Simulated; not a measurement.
`C[CH2][MgH]` + `CF` → `CCCF` + `[MgH2]` at 600 K and 1 bar (formal exchange of groups at a C–Mg bond).

Computed with an electronic-structure code on PBE0-D4/def2-TZVP structures; ΔE is electronic, products minus reactants. CCSD(T)/CBS adds triple-zeta CCSD(T) − MP2 to the extrapolated MP2 energy (def2 sets, frozen cores). This one scheme is used for every species. For Mg outer-core shells are correlated without core-valence functions, which leaves a few kJ/mol of doubt a bond. One conformer a species, not always the lowest.

```tsv
species	CCSD(T)/CBS energy (Eh)	H − E (kJ/mol)	S (J/(mol·K))
`C[CH2][MgH]`	-279.57780	227.3	367.1
`CF`	-139.63461	127.6	254.6
`CCCF`	-218.16231	302.0	367.1
`[MgH2]`	-201.05321	48.6	225.8
```

H − E and S are ideal-gas, rigid-rotor, harmonic terms from PBE0-D4/def2-TZVP, for one conformer and one mirror image of each species. 1 Eh = 2625.50 kJ/mol, R = 8.31446 J/(mol·K).

**Question.** By hand: ΔE, ΔH, ΔS and ΔG.

**Answer.** ΔE = (-218.16231) + (-201.05321) − (-279.57780) − (-139.63461) = -0.00311 Eh = -8.2 kJ/mol. Δ(H − E) = 302.0 + 48.6 − 227.3 − 127.6 = -4.3, so ΔH = -12.5 kJ/mol. ΔS = 367.1 + 225.8 − 367.1 − 254.6 = -28.8 J/(mol·K). ΔG = -12.5 − 600 × (-28.8)/1000 = 4.8 kJ/mol.

**Question.** By hand: the equilibrium constant, and the temperature at which ΔG would vanish if ΔH and ΔS stayed fixed.

**Answer.** log₁₀ K = −ΔG/(RT ln 10) = -0.4. ΔG = 0 at ΔH/ΔS = 434 K.

TΔS isn't small against ΔH here. The sign of ΔG lies within the doubt. A doubt of 5 kJ/mol in ΔE shifts log₁₀ K by 0.4 here. Other conformers and mirror images would add mixing entropy, several J/(mol·K) or more a flexible species. These are equilibria of isolated gas molecules and say nothing of rates. Largest T1 diagnostic: 0.010 (customary marks: 0.02 for closed shells, 0.045 for open ones).

Wall-clock times of runs on species here (3 to 11 atoms): PBE0-D4/def2-TZVP relaxation (4 runs), 1.1 to 13 s each; PBE0-D4/def2-TZVP vibrational analysis (4 runs), 3.1 to 71 s each. They ran on 2 to 4 threads of AMD EPYC 7R13 or Intel Xeon Platinum 8175M (where recorded). Some hosts were shared, and the program was a development build.
